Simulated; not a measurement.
The first iterations of a band of BClH2 + H (5 atoms, charge 0, multiplicity 2).

Method: UKS B3LYP-D4/6-31G*.

```
movable images  : 5
climbing image  : yes
spring          : 5.0 eV/Å²
optimiser       : quadratic models (default)
start path      : through a guess of the saddle point
force threshold : 0.03 eV/Å
iteration limit : 60
end points      : relaxed
```

Image 0:

```xyz
5
Properties=species:S:1:pos:R:3
B 0.003 0.000 -0.217
H 0.007 0.000 0.973
Cl 1.545 0.000 -1.046
H -0.987 0.000 -0.875
H 0.012 0.000 3.480
```

Image 6:

```xyz
5
Properties=species:S:1:pos:R:3
B 0.040 0.000 -0.585
H -0.019 0.000 2.356
Cl 1.579 0.000 -1.373
H -0.993 0.000 -1.183
H -0.027 0.000 3.100
```

| iteration | highest image above the first end (eV) | largest band force component (eV/Å) |
| --- | --- | --- |
| 1 | 0.469 | 2.254 |
| 2 | 0.466 | 1.121 |
| 3 | 0.402 | 1.455 |

Question: Does the band converge within its limit, and where does its top end?

Answer: It converged. It ended after 10 iterations with the highest image 0.315 eV above the first end. A vibrational analysis at the climbing image gives 2 clearly imaginary modes (934i, 215i cm⁻¹): a point of higher order. A lower path may pass nearby, or the ends, which weren't checked, may share the extra mode.

Time of the run: 34 s on 1 thread of Intel(R) Xeon(R) 6975P-C (Granite Rapids), on a shared host, peak memory 0.12 GiB.
